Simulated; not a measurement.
Input for the program: R-B3LYP/def2-TZVPPD on SiH4 (SMILES [SiH4]). Files ending in .json are basis or fitting sets from the Basis Set Exchange.

Input:
```yaml
crystal:
  periodic: [false, false, false]
  atoms:
    - {symbol: Si, position_ang: [0.16149130, 0.13117094, 0.03924316]}
    - {symbol: H, position_ang: [-1.16059427, 0.47776791, 0.60672008]}
    - {symbol: H, position_ang: [1.15143419, 1.17778745, 0.36702817]}
    - {symbol: H, position_ang: [0.03266934, 0.02505831, -1.43417435]}
    - {symbol: H, position_ang: [0.60231439, -1.17765768, 0.57120317]}
basis:
  gaussian:
    orbitals: def2-TZVPPD.json
hamiltonian:
  xc: {name: B3LYP}
scf: {lower_state_search: off}
```

The head of its log:

```
WARN dft: RAYON_NUM_THREADS=1 ignored (pool sized by the plan → 1); use --threads N
Functional definition: B3LYP
these checks for a lower state are left out or cut short: stability, starts, cluster_reference, orbital_swaps, neighbouring_geometries, increment
integrals: 0.02 GiB planned
551 factors; their error is unknown
mean field: 0.29 GiB planned
mean field evaluation 1: about -7943.0256 eV, gradient 1.1e1 eV
mean field evaluation 2: about -7943.3781 eV, gradient 5.2e0 eV
```

Q: Predict the final total energy.

A: -291.9172 hartree.
